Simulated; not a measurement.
Redistribution: C5H11N + C4H10O → C5H10O + C4H11N

Species: C5H11N `NC1CCCC1`, singlet; C4H10O (1-butanol) `CCCCO`, singlet; C5H10O (cyclopentanol) `OC1CCCC1`, singlet; C4H11N (butylamine) `CCCCN`, singlet. The partners trade NH2 for OH; both sit on C, so the bond types are kept.

Shapes, held fixed at every level: PBE0-D4/def2-TZVP. Flexible molecules stand in one conformer, not always the lowest. Programs: an electronic-structure code. Electronic energies: no zero-point or thermal term.

| level | kind | ΔE (kJ/mol) | less CCSD(T)/CBS estimate |
| --- | --- | --- | --- |
| HF/def2-TZVPP | Hartree–Fock | +7.0 | +6.8 |
| PBE-D4/def2-TZVPP | GGA | -1.1 | -1.3 |
| B3LYP-D4/def2-TZVPP | global hybrid | -0.6 | -0.8 |
| wB97M-V/def2-TZVPP | range-separated hybrid | -1.3 | -1.5 |
| MP2/def2-TZVPP | perturbation theory | -0.7 | -0.9 |
| CCSD(T)/def2-TZVPP | coupled cluster or CI | -0.4 | -0.6 |
| CCSD(T)/CBS estimate | coupled cluster or CI | +0.2 | 0.0 |

The highest level, CCSD(T)/CBS estimate, gives ΔE = +0.2 kJ/mol; the levels span -1.3 to +7.0. That is about zero within the method's error. They disagree on the sign: 2 of 7 are positive. The column of differences is taken from that level and isn't an error. No measured value is set beside it here. The CBS estimate extrapolates MP2 from def2-TZVPP and def2-QZVPP and adds CCSD(T) − MP2 in the triple-zeta set, cores frozen.

Cost: 18 of the runs behind this (inputs of 15 to 17 atoms) needed 1.8 s to 16 min of wall time each (median 6.8 s), on 2 to 4 threads of various AMD EPYC, Arm Neoverse and Intel Xeon processors, plus one NVIDIA H100 GPU for 9 of the runs. The hosts and some GPUs were shared, and the program was a development build.
